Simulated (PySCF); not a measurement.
Two structures of C2H4OS, singlet, reached by relaxing down either side of one saddle point (PBE0-D4/def2-TZVP). Energies are electronic, without zero-point energy. Computed with PySCF 2.14 with density fitting (its default auxiliary sets; JK sets also for MP2 and CCSD(T)) (basis: def2-TZVPP and def2-QZVPP); correlated methods freeze the cores. Extrapolation: Hartree–Fock as exp(−7.88 √X), correlation as X^−2.97. First:

```csv
atom,x (Å),y (Å),z (Å)
H1,-1.2541,-0.1646,-1.2640
C2,-0.4446,-0.4221,-0.5827
C3,-0.0791,0.7952,0.2190
S4,1.2349,0.6053,1.4205
O5,-0.6068,1.8628,0.1016
H6,-0.7612,-1.2299,0.0804
H7,0.4197,-0.7730,-1.1505
H8,1.4891,-0.6920,1.1868
```

Second:

H1  (-0.877, 1.201, -1.409)
C2  (0.040, -0.844, -0.459)
C3  (-0.066, 0.366, 0.086)
S4  (0.445, 0.845, 1.699)
O5  (-0.595, 1.452, -0.524)
H6  (0.474, -1.673, 0.080)
H7  (-0.312, -1.025, -1.468)
H8  (0.903, -0.366, 2.044)
(Å)

(1) Which bonds change from the first to the second?

(2) Give the saddle point's structure and its height above each. (Judge from chemistry; the value comes from the calculation.)

The T1 diagnostic stays at or below 0.019.

## Answers

(1) C₂H₄OS ([CH3][C]([O])[SH]) → C₂H₄OS (C=C(O)S); bonds formed: H1–O5; bonds broken: H1–C2.

(2) Computed: 3.027 eV above the first and 2.210 eV above the second (CCSD(T) at an estimated basis limit (MP2 extrapolated from triple and quadruple zeta, plus CCSD(T) − MP2 in triple zeta)).
H1  (-1.081, 0.649, -0.938)
C2  (-0.345, -0.613, -0.593)
C3  (-0.007, 0.510, 0.201)
S4  (0.844, 0.649, 1.696)
O5  (-0.516, 1.574, -0.301)
H6  (-0.418, -1.610, -0.172)
H7  (0.150, -0.576, -1.564)
H8  (1.373, -0.584, 1.670)
(Å)

Labels in which every atom is bracketed show which atoms are joined, not bond orders.

For scale, one of the runs: CCSD(T)/def2-TZVPP, 191 basis functions, launched by `OMP_NUM_THREADS=4 python run.py`. The run took 8.8 min on 4 CPU threads of an Intel Xeon (shared host), with 2.2 GiB of host memory at its peak.
